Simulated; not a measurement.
Job for the program: R-SVWN5/def2-TZVPPD on C2H3N (SMILES CC#N). Files ending in .json are basis or fitting sets from the Basis Set Exchange.

Input:
```yaml
crystal:
  periodic: [false, false, false]
  atoms:
    - {symbol: C, position_ang: [0.19250141, 1.30180665, 0.16281910]}
    - {symbol: C, position_ang: [-0.63658801, 0.10867104, 0.14241081]}
    - {symbol: N, position_ang: [-1.29259930, -0.83563949, 0.16213596]}
    - {symbol: H, position_ang: [-0.28916587, 2.10573048, -0.39424763]}
    - {symbol: H, position_ang: [0.32421596, 1.60196636, 1.20467507]}
    - {symbol: H, position_ang: [1.16360358, 1.09380567, -0.28701486]}
basis:
  gaussian:
    orbitals: def2-TZVPPD.json
hamiltonian:
  xc: {name: SVWN5}
scf: {lower_state_search: off}
```

It printed:

```
WARN dft: RAYON_NUM_THREADS=1 ignored (pool sized by the plan → 1); use --threads N
Functional definition: SVWN5
these checks for a lower state are left out or cut short: stability, starts, cluster_reference, orbital_swaps, neighbouring_geometries, increment
integrals: 0.04 GiB planned
704 factors; their error is unknown
mean field: 0.48 GiB planned
mean field evaluation 1: about -3573.0021 eV, gradient 6.4e1 eV
mean field evaluation 2: about -3561.5533 eV, gradient 9.1e1 eV
mean field evaluation 4: about -3581.7205 eV, gradient 4.9e0 eV
mean field evaluation 8: about -3581.7847 eV, gradient 1.2e-1 eV
mean field evaluation 16: about -3581.7663 eV, gradient 1.0e-4 eV
mean field -3581.76634384 eV, -131.6274853278 hartree, gradient 2.9e-6 eV, S^2 0.000000; 0 other end points of the search recorded, 0 dependent functions left out
reference -3581.76637620 eV, -131.6274865170 hartree; 11, 11 occupied and 151, 151 virtual orbitals, 704 factors
Total energy: -3581.76637620 eV, -131.6274865170 hartree
Checks for a lower state left out: stability, starts, cluster_reference, orbital_swaps, neighbouring_geometries, increment
```

Self-consistency was reached.

Cost: about 1.1 core-seconds (a rough figure).
